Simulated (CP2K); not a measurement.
# C2H6Si (vinylsilane) at 4 levels

Aim: a comparison of 4 runs (B3LYP/6-31G*, AM1, GFN2-xTB, PM6) of C2H6Si (vinylsilane). 

The results are computed with CP2K 2026.2.

2 further runs of the same task are left out: 2 set aside as unsound or not needed.

## Step 1: The structure to begin with

C2H6Si: 9 atoms, total charge 0, spin state singlet. As SMILES, `C=C[SiH3]`. The Si3–H8 distance was set to 1.933 Å, away from the relaxed value.

Bond lengths: C1–C2 1.330 Å, C2–Si3 1.859 Å, C1–H4 1.087 Å, C1–H5 1.087 Å, C2–H6 1.089 Å, Si3–H7 1.488 Å, Si3–H9 1.488 Å. Angles: C1–C2–Si3 123.1°, C1–C2–H6 118.1°, Si3–C2–H6 118.8°, C2–C1–H4 121.7°, C2–C1–H5 122.2°, C2–Si3–H7 110.8°, C2–Si3–H9 110.8°, H4–C1–H5 116.1°, H7–Si3–H9 107.5°. A long bond or contact: Si3–H8 1.933 Å.

## Step 2: A single-point energy at B3LYP/6-31G(d) (spherical functions) (run 1)

File calc.inp:

```
&GLOBAL
    PROJECT_NAME calc
    RUN_TYPE ENERGY
    PRINT_LEVEL MEDIUM
&END

&FORCE_EVAL
    METHOD QUICKSTEP
    &DFT
        BASIS_SET_FILE_NAME ./6_31gs.basis
        POTENTIAL_FILE_NAME POTENTIAL
        CHARGE 0
        MULTIPLICITY 1
        &QS
            METHOD GAPW
            EPS_DEFAULT 1.0E-10
        &END
        &MGRID
            CUTOFF 280
            REL_CUTOFF 50
            NGRIDS 4
        &END
        ! no periodic images
        &POISSON
            PERIODIC NONE
            POISSON_SOLVER MULTIPOLE
        &END
        &SCF
            SCF_GUESS ATOMIC
            EPS_SCF 1.0E-07
            MAX_SCF 80
            ADDED_MOS 3
            &DIAGONALIZATION
                ALGORITHM STANDARD
            &END
            &MIXING
                METHOD DIRECT_P_MIXING
                ALPHA 0.4
            &END
        &END
        &XC
            &XC_FUNCTIONAL
                &HYB_GGA_XC_B3LYP
                &END
            &END
            ! exact exchange
            &HF
                FRACTION 0.2
                &SCREENING
                    EPS_SCHWARZ 1.0E-10
                    SCREEN_ON_INITIAL_P F
                &END
                &INTERACTION_POTENTIAL
                    POTENTIAL_TYPE COULOMB
                &END
                &MEMORY
                    MAX_MEMORY 1050
                &END
            &END
        &END
        ! extra output
        &PRINT
            &MOMENTS
                PERIODIC F
                REFERENCE COM
                MAX_MOMENT 1
            &END
            &MO ON
                ENERGIES T
                OCCUPATION_NUMBERS T
                NDIGITS 6
                &EACH
                    QS_SCF 0
                &END
                ADD_LAST NUMERIC
            &END
            &LOWDIN ON
            &END
            &HIRSHFELD OFF
            &END
        &END
    &END
    ! structure
    &SUBSYS
        ! vacuum box
        &CELL
            ABC [angstrom] 10.1 11.1 10.7
            PERIODIC NONE
        &END
        &COORD
            UNIT bohr
            C     -1.1575423     2.2342326    -1.4099152
            C      0.0564178     1.9362228     0.7706398
            Si     1.2505357    -1.1714318     1.8940819
            H     -1.5203697     0.6521539    -2.6677169
            H     -1.8435129     4.0642434    -2.0395720
            H      0.3600968     3.5982370     1.9460494
            H      4.0382597    -1.0994332     2.2601219
            H      0.4221648    -3.7272958    -0.5807128
            H      0.0906218    -1.8560796     4.3631981
        &END
        &TOPOLOGY
            &CENTER_COORDINATES
            &END
        &END
        &KIND C
            BASIS_SET 6-31Gs
            POTENTIAL ALL
            LEBEDEV_GRID 194
            RADIAL_GRID 100
        &END
        &KIND Si
            BASIS_SET 6-31Gs
            POTENTIAL ALL
            LEBEDEV_GRID 194
            RADIAL_GRID 100
        &END
        &KIND H
            BASIS_SET 6-31Gs
            POTENTIAL ALL
            LEBEDEV_GRID 194
            RADIAL_GRID 100
        &END
    &END
&END
```

On the command line:

```console
$ OMP_NUM_THREADS=1 cp2k.psmp -i calc.inp -o calc.out
```

Output:

```text
CP2K| version string:                                       CP2K version 2026.2
[...]
 GLOBAL| Method name                                                        CP2K
[...]
 GLOBAL| Run type                                                         ENERGY
[...]
 DFT| Spin restricted Kohn-Sham (RKS) calculation                            RKS
 DFT| Multiplicity                                                             1
[...]
 DFT| Charge                                                                   0
[...]
 FUNCTIONAL| HYB_GGA_XC_B3LYP:
[...]
 QS| Method:                                                                GAPW
[...]
 QS| Density cutoff [a.u.]:                                                140.0
[...]
 QS| Relative density cutoff [a.u.]:                                        25.0
[...]
                             - Atoms:                                          9
[...]
                             - Spherical basis functions:                     58
[...]
 Number of electrons:                                                         32
[...]
     1 P_Mix/Diag. 0.40E+00    4.4     0.50409858      -369.4979186355 -3.69E+02
[...]
    15 DIIS/Diag.  0.60E-07    2.6     0.00000002      -369.2445205609  0.00E+00
  *** SCF run converged in    15 steps ***
[...]
  Overlap energy of the core charge distribution:               0.00000787916276
  Self energy of the core charge distribution:               -192.34874423604634
  Core Hamiltonian energy:                                   -173.67106882717354
  Hartree energy:                                              61.49299390674097
  Exchange-correlation energy:                                 -9.43510415735000
  Hartree-Fock Exchange energy:                                -6.54736475368822
[...]
                     Mulliken Population Analysis
 #  Atom  Element  Kind  Atomic population                           Net charge
       1     C        1          6.298327                             -0.298327
       2     C        1          6.250698                             -0.250698
       3     Si       2         13.667436                              0.332564
       4     H        3          0.841353                              0.158647
       5     H        3          0.851746                              0.148254
       6     H        3          0.844628                              0.155372
       7     H        3          1.063825                             -0.063825
       8     H        3          1.117174                             -0.117174
       9     H        3          1.064814                             -0.064814
 # Total charge                             32.000000                  0.000000
[...]
  Dipole moment [Debye]
    X= -0.1815393E+00 Y=  0.1270212E+01 Z=  0.1048217E+00  Total=      1.2873938
 ENERGY| Total FORCE_EVAL ( QS ) energy [hartree]           -369.244520560888191
[...]
```

Run time: 42 s. Hardware: 1 thread of Intel Xeon at 2.70GHz, shared host; peak memory 0.72 GiB.

## Step 3: The energy at AM1 (run 2)

File run.inp:

```
&FORCE_EVAL
  METHOD Quickstep
  &DFT
    # Quickstep
    &QS
      METHOD AM1
      EPS_DEFAULT 1.0E-10
      &SE
        &COULOMB
          CUTOFF [angstrom] 50
          RC_RANGE [angstrom] 0
        &END COULOMB
        &EXCHANGE
          CUTOFF [angstrom] 50
          RC_RANGE [angstrom] 0
        &END EXCHANGE
      &END SE
    &END QS
    &POISSON
      PERIODIC NONE
      POISSON_SOLVER ANALYTIC
    &END POISSON
    # self-consistent field
    &SCF
      SCF_GUESS ATOMIC
      EPS_SCF 1.0E-07
      MAX_SCF 40
      &OT
        MINIMIZER DIIS
        PRECONDITIONER FULL_ALL
      &END OT
      &OUTER_SCF
        EPS_SCF 1.0E-07
        MAX_SCF 5
      &END OUTER_SCF
    &END SCF
    &PRINT
      &MOMENTS
        PERIODIC F
        REFERENCE COM
        MAX_MOMENT 1
      &END MOMENTS
      &MO_CUBES
        NLUMO 1
        NHOMO -1
        WRITE_CUBE F
      &END MO_CUBES
      &HIRSHFELD OFF
      &END HIRSHFELD
    &END PRINT
  &END DFT
  # structure
  &SUBSYS
    &CELL
      ABC 19.1 20.1 19.7
      PERIODIC NONE
    &END CELL
    &COORD
      C      8.356750    11.143153     8.655300
      C      8.999150    10.985453     9.809200
      Si     9.631050     9.340952    10.403700
      H      8.164750    10.305952     7.989700
      H      7.993750    12.111552     8.322100
      H      9.159850    11.864953    10.431200
      H     11.106250     9.379052    10.597400
      H      9.192695     7.988448     9.094095
      H      9.017250     8.978652    11.710300
    &END COORD
  &END SUBSYS
&END FORCE_EVAL

&GLOBAL
  PROJECT_NAME run
  RUN_TYPE ENERGY
  PRINT_LEVEL MEDIUM
&END GLOBAL
```

On the command line:

```console
$ OMP_NUM_THREADS=1 cp2k.psmp -i run.inp > run.out 2>&1
```

Output:

```text
CP2K| version string:                                       CP2K version 2026.2
[...]
 GLOBAL| Method name                                                        CP2K
[...]
 GLOBAL| Run type                                                         ENERGY
[...]
                             - Atoms:                                          9
[...]
                             - Spherical basis functions:                     18
[...]
 Number of electrons:                                                         18
[...]
     1 OT DIIS     0.15E+00    0.0     0.37745465       -12.0787590159 -1.21E+01
[...]
     5 OT DIIS     0.15E+00    0.0     0.00000009       -15.4498921172 -4.40E-12
  *** SCF run converged in     5 steps ***
  Core-core repulsion energy [eV]:                            815.06787267566961
  Core Hamiltonian energy [eV]:                              -619.32113621063218
  Two-electron integral energy [eV]:                        -1232.31936281598473
  Electronic energy [eV]:                                   -1235.48081761862454
  Total energy [eV]:                                         -420.41294494295494
  Atomic reference energy [eV]:                               422.08924753922054
  Heat of formation [kcal/mol]:                                38.65645926466335
[...]
 SE_DIPOLE| Moment [Debye]          0.15771668      -0.12432374       0.25226860
 SE_DIPOLE| Derivative [a.u.]       0.00000000       0.00000000       0.00000000
 *** WARNING in qs_scf_post_se.F:140 :: Printing of MO cube files not ***
 *** implemented for Semi-Empirical method.                           ***
 ENERGY| Total FORCE_EVAL ( QS ) energy [hartree]            -15.449892117179512
[...]
```

Run time: 1.6 s. Hardware: 1 thread of Intel Xeon at 2.70GHz, shared host; peak memory 0.19 GiB.

Run 3 isn't shown in full; the table further down has it.

## Step 4: The energy at PM6 (run 4)

File molecule.pdb:

```
HETATM    1 C    MOL A   1      -0.613   1.182  -0.746  1.00  0.00           C
HETATM    2 C    MOL A   1       0.030   1.025   0.408  1.00  0.00           C
HETATM    3 Si   MOL A   1       0.662  -0.620   1.002  1.00  0.00          SI
HETATM    4 H    MOL A   1      -0.805   0.345  -1.412  1.00  0.00           H
HETATM    5 H    MOL A   1      -0.976   2.151  -1.079  1.00  0.00           H
HETATM    6 H    MOL A   1       0.191   1.904   1.030  1.00  0.00           H
HETATM    7 H    MOL A   1       2.137  -0.582   1.196  1.00  0.00           H
HETATM    8 H    MOL A   1       0.223  -1.972  -0.307  1.00  0.00           H
HETATM    9 H    MOL A   1       0.048  -0.982   2.309  1.00  0.00           H
END
```

File molecule.inp:

```
&FORCE_EVAL
    METHOD Quickstep
    &DFT
        CHARGE 0
        MULTIPLICITY 1
        &QS
            METHOD PM6
            EPS_DEFAULT 1.0E-10
            &SE
                &COULOMB
                    CUTOFF [angstrom] 50
                    RC_RANGE [angstrom] 0
                &END COULOMB
                &EXCHANGE
                    CUTOFF [angstrom] 50
                    RC_RANGE [angstrom] 0
                &END EXCHANGE
            &END SE
        &END QS
        &POISSON
            PERIODIC NONE
            POISSON_SOLVER ANALYTIC
        &END POISSON
        &SCF
            SCF_GUESS ATOMIC
            EPS_SCF 1.0E-07
            MAX_SCF 80
            ADDED_MOS 4
            &DIAGONALIZATION
                ALGORITHM STANDARD
            &END DIAGONALIZATION
            &MIXING
                METHOD DIRECT_P_MIXING
                ALPHA 0.4
            &END MIXING
        &END SCF
        &PRINT
            &MOMENTS
                PERIODIC F
                REFERENCE COM
                MAX_MOMENT 1
            &END MOMENTS
            &MO ON
                ENERGIES T
                OCCUPATION_NUMBERS T
                NDIGITS 6
                &EACH
                    QS_SCF 0
                &END EACH
                ADD_LAST NUMERIC
            &END MO
            &HIRSHFELD OFF
            &END HIRSHFELD
        &END PRINT
    &END DFT
    &SUBSYS
        &CELL
            ABC [angstrom] 13.1 14.1 13.7
            PERIODIC NONE
        &END CELL
        &TOPOLOGY
            COORD_FILE_NAME molecule.pdb
            COORD_FILE_FORMAT PDB
            CONN_FILE_FORMAT OFF
            &CENTER_COORDINATES
            &END CENTER_COORDINATES
        &END TOPOLOGY
    &END SUBSYS
&END FORCE_EVAL

&GLOBAL
    PROJECT molecule
    RUN_TYPE ENERGY
    PRINT_LEVEL MEDIUM
&END GLOBAL
```

On the command line:

```console
$ OMP_NUM_THREADS=1 cp2k.psmp -i molecule.inp > molecule.out 2>&1
```

Output:

```text
CP2K| version string:                                       CP2K version 2026.2
[...]
 GLOBAL| Method name                                                        CP2K
[...]
 GLOBAL| Run type                                                         ENERGY
[...]
                             - Atoms:                                          9
[...]
                             - Spherical basis functions:                     23
[...]
 Number of electrons:                                                         18
[...]
     1 P_Mix/Diag. 0.40E+00    0.0     0.79114687        -9.7391660049 -9.74E+00
[...]
    17 DIIS/Diag.  0.48E-07    0.0     0.00000003       -14.6110822223 -1.17E-13
  *** SCF run converged in    17 steps ***
  Core-core repulsion energy [eV]:                            797.03343663805379
  Core Hamiltonian energy [eV]:                              -608.79067523429694
  Two-electron integral energy [eV]:                        -1171.66105662853533
  Electronic energy [eV]:                                   -1194.62120354856461
  Total energy [eV]:                                         -397.58776691051077
  Atomic reference energy [eV]:                               399.39053103922043
  Heat of formation [kcal/mol]:                                41.57273171354055
[...]
 SE_DIPOLE| Moment [Debye]          0.33103584      -0.33301482       0.50568470
 SE_DIPOLE| Derivative [a.u.]       0.00000000       0.00000000       0.00000000
 ENERGY| Total FORCE_EVAL ( QS ) energy [hartree]            -14.611082222292644
[...]
```

Run time: 1.2 s. Hardware: 1 thread of Intel Xeon at 2.70GHz, shared host; peak memory 0.19 GiB.

## Step 5: The series

| run | level | scheme | iteration cap | energy (Eh) | dipole moment (D) | HOMO energy (eV) | LUMO energy (eV) | wall time |
| --- | --- | --- | --- | --- | --- | --- | --- | --- |
| 1 | B3LYP/6-31G* (spherical functions) | GAPW | 80 | -369.244521 | 1.29 | -7.62 | -0.31 | 42 s |
| 2 | AM1 | – | 40 | -15.449892 | 0.32 | – | – | 1.6 s |
| 3 | GFN2-xTB | – | 150 | -8.989048 | 1.19 | -10.66 | -6.49 | 1.4 s |
| 4 | PM6 | – | 80 | -14.611082 | 0.69 | -10.15 | 0.43 | 1.2 s |

## Step 6: Outcome

| quantity | value |
| --- | --- |
| run 4: total energy | -14.61108 Eh |
| run 4: dipole moment | 0.69 D |
| run 4: HOMO energy | -10.15 eV |
| run 4: LUMO energy | 0.43 eV |
| run 4: HOMO–LUMO gap | 10.58 eV |
| run 4: heat of formation | 41.6 kcal/mol |

In words: The dipole moment (its size) runs from 0.32 D (AM1) to 1.29 D (B3LYP/6-31G*). The two ends differ in method and basis and Hamiltonian. Some of these are taken from atomic charges alone. Over runs 1, 3, 4 the HOMO–LUMO gap runs from 4.17 eV (GFN2-xTB) to 10.58 eV (PM6). Force-field and semi-empirical energies have zeros of their own, so their totals don't compare. All runs together took 46 s, the longest 42 s.
